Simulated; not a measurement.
Ideal-gas functions of CH₄ClSi (`[CH2][SiH2]Cl`) radical at 400 K and 1 bar, from a frequency run at PBE0-D4/def2-TZVP.

Molar mass 79.58 g/mol, point group Cs (symmetry number 1), electronic degeneracy 2, moments of inertia 29.818, 127.087, 147.53 u Å². Harmonic wavenumbers (cm⁻¹, unscaled): 64, 204, 489, 522, 611, 685, 776, 841, 860, 948, 1392, 2244, 2251, 3149, 3247.

Use S(trans) = R[1.5 ln M + 2.5 ln T − 1.1517]; rotational temperatures θ = 24.2544 K / I; S(rot) = R[ln(√π/σ · √(T³/θAθBθC)) + 1.5]; for each mode x = 1.438777 ν̃/T, S = R[x/(eˣ − 1) − ln(1 − e⁻ˣ)] and H = RT x/(eˣ − 1); 1 cm⁻¹ = 0.0119627 kJ/mol; R = 8.31446 J/(mol·K).

Q: By hand: the entropy, in J/(mol·K).

A: Translation 169.5. Rotation: θ = 0.8134, 0.1908, 0.1644 K, giving 107.2. Vibration, mode by mode: 20.54, 11.07, 4.61, 4.20, 3.26, 2.65, 2.04, 1.70, 1.61, 1.25, 0.34, 0.02, 0.02, 0.00, 0.00, in all 53.3. Electronic 5.8. Sum 335.8 J/(mol·K).

Q: By hand: H − E and G − E in kJ/mol, counted from the electronic energy.

A: Zero-point energy ½ × 18283 × 0.0119627 = 109.4; thermal vibration 11.4; translation, rotation and pV give 4 RT = 13.3. H − E = 134.1 kJ/mol, and G − E = 134.1 − 400 × 335.8/1000 = -0.2 kJ/mol.

Vibration gives 16 % of the entropy, 20.5 J/(mol·K) of it from the mode under 150 cm⁻¹: soft modes count most, and the harmonic formula is weakest for them.

Wall-clock times of runs on this molecule (7 atoms): PBE0-D4/def2-TZVP relaxation, 12 s; PBE0-D4/def2-TZVP vibrational analysis, 49 s. They ran on 2 threads (processor not recorded). The program was a development build.
